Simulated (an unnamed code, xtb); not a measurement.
# Relative energy of two structures of BH3Si

Structure I: a singlet given by its coordinates. Structure II: a singlet given by its coordinates. Both are isolated molecules in the gas phase, relaxed with BLYP-D3(BJ)/def2-SVP.

I (Å):

```xyz
5

B    -1.1594   -0.2834   -0.3777
Si    0.5548   -0.7831    0.1631
H    -2.1104   -0.0665   -1.0778
H     0.5942   -1.9992    1.0418
H     1.3894    0.3476    0.6899
```

Close contacts (Å): B1–Si2 1.87, B1–H3 1.20, Si2–H4 1.50, Si2–H5 1.50.

II (Å):

```xyz
5

B    -0.5523    0.4130   -0.0138
Si    0.6720    1.4754   -0.9000
H    -0.8828    0.7275   -1.2623
H    -1.3483   -0.2189    0.6269
H     0.5516   -0.2133   -0.4083
```

Close contacts (Å): B1–Si2 1.85, B1–H3 1.33, B1–H4 1.20, B1–H5 1.33, Si2–H3 1.76, Si2–H5 1.76.

Q: Estimate which is lower in electronic energy at CCSD(T)/def2-TZVPP, and by roughly how much.

A: The CCSD(T)/def2-TZVPP calculation puts structure II lower, by 25.3 kcal/mol.

The same difference at several levels:

```csv
level,geometry,E(II) − E(I) (kcal/mol),departure from the last row (kcal/mol),"job, with rough time for the two"
BLYP-D3(BJ)/def2-SVP,BLYP-D3(BJ)/def2-SVP,−24.2,+1.1,"optimisation, 35 s"
HF/def2-TZVPP,BLYP-D3(BJ)/def2-SVP,−18.5,+6.8,part of the CCSD(T) run
MP2/def2-TZVPP,BLYP-D3(BJ)/def2-SVP,−29.1,−3.8,part of the CCSD(T) run
CCSD(T)/def2-TZVPP,BLYP-D3(BJ)/def2-SVP,−25.3,,"single point, 15 s"
```

The levels shown agree on the order. The largest departure from CCSD(T)/def2-TZVPP is that of HF/def2-TZVPP, 6.8 kcal/mol. Levels run at GFN2-xTB geometries aren't shown.

With harmonic frequencies from BLYP-D3(BJ)/def2-SVP (ideal gas, rigid rotor, one conformer each, 200 K, 1 atm): on the last row, ΔE + ΔZPE = −23.5, ΔH = −23.7, ΔG = −23.3 kcal/mol.

The T1 diagnostic of structure I is large, so the coupled-cluster value is less sure. The correlated steps freeze 6 core orbitals. Run with the unnamed code; the last row on 1 thread of Intel(R) Xeon(R) Platinum 8259CL CPU @ 2.50GHz (Skylake/Cascade Lake) on a shared host.

Cost: 12 timed runs behind this (inputs of 5 atoms), on one thread of Intel Xeon Platinum 8259CL (Skylake/Cascade Lake). The machines were shared, and the unnamed code was a development build.
